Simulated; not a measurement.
Reactions of C3H6N2 (`N=C1CC1N`).

Program: an electronic-structure code. Geometries: PBE0-D4/def2-TZVP. ΔE: electronic, gas phase. CCSD(T)/CBS adds triple-zeta CCSD(T) − MP2 to the extrapolated MP2 energy (def2 sets, frozen cores). This one scheme is used for every species, atoms too. For atomizations the MP2-based limit and the directly extrapolated one differ by several kJ/mol either way, and by 10 to 25 for some Ge, Se and Sn compounds, so smaller differences from it don't rank the levels. Open shells (•) are unrestricted, without spin–orbit coupling. Spin–orbit coupling would lower the free atoms: a little for C. One conformer a species, not always the lowest.

Question: Order these by ΔE at CCSD(T)/CBS, lowest first. (An estimate is asked.)
A. `N=C1CC1N` → 3 C• + 6 H• + 2 N•
B. `N=C1CC1N` → `CNC1C=N1`
C. `N=C1CC1N` + CH₄ → `CC1CC1=N` + NH₃
D. `N=C1CC1N` → `C#CNCN`
E. `N=C1CC1N` → `C=NC(C)=N`
F. `N=C1CC1N` → `C=NC(=C)N`
G. `N=C1CC1N` → `CN1C=NC1`
H. `N=C1CC1N` → `CC1N=C1N`

Answer: E (-1.16 eV), F (-0.90 eV), H (-0.52 eV), C (-0.38 eV), G (-0.24 eV), D (+0.13 eV), B (+0.28 eV), A (+44.80 eV).

Largest T1 diagnostic: 0.013, for `C=NC(C)=N`.

Wall times of runs on species here (4 to 12 atoms): PBE0-D4/def2-TZVP relaxation (10 runs), 0.85 to 44 s each; PBE0-D4/def2-TZVP vibrational analysis (5 runs), 1.7 s to 2 min each. They ran on 2 to 4 threads of various AMD EPYC, Arm Neoverse and Intel Xeon processors (where recorded). Some hosts were shared with other jobs. The program was a development build.
